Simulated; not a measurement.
A calculation on Ge (I4₁/amd, No. 141; start mp-78; another form than the element's usual one) returned lattice constant a 5.207 Å, lattice parameter c 2.846 Å, equilibrium volume per atom 19.29 Å³/atom.

Question: Which level of theory produced these numbers?
A) r²SCAN-D4
B) LDA
C) PBE-D4
D) PBE

Answer: D, PBE

The others give: r²SCAN-D4 5.126 Å, 2.804 Å, 18.42 Å³/atom; LDA 5.086 Å, 2.771 Å, 17.92 Å³/atom; PBE-D4 5.141 Å, 2.802 Å, 18.51 Å³/atom.

Unless a cell is named, each level is at its own relaxed cell (LDA 17.92, PBE 19.29, PBE-D4 18.51, r²SCAN-D4 18.42 Å³/atom).

Caveats: the relaxation could not lower the start's symmetry, so the cell can be a saddle point above a distorted one (r²SCAN-D4, LDA, PBE-D4, PBE). The program's density-functional and Hartree–Fock values are scalar-relativistic unless marked +SOC, with PAW data made under PBE.

A start named mp-… is a Materials Project structure, which can be a computed phase never made.
